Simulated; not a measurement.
System: zinc-blende AlAs. Method: r²SCANh (plane waves, PAW).

Numerical settings: plane-wave cutoff 520 eV, 8×8×8 k mesh, Fermi–Dirac smearing 0.01 eV, scalar-relativistic PAW data made under PBE.

Response to compression and expansion:

| V (Å³/atom) | P (GPa) | direct gap at Γ (eV) | smallest gap on the k mesh (eV) |
|---|---|---|---|
| 21.614 | 4.51 | 3.617 | 2.174 |
| 22.183 | 2.14 | 3.382 | 2.216 |
| 22.955 | -0.63 | 3.077 | 2.266 |
| 23.320 | -1.78 | 2.938 | 2.288 |
| 23.889 | -3.39 | 2.727 | 2.319 |

The fundamental gap (2.25 eV at the equilibrium volume, on the SCF mesh) lies elsewhere than Γ–Γ.

Spin–orbit coupling is not included.
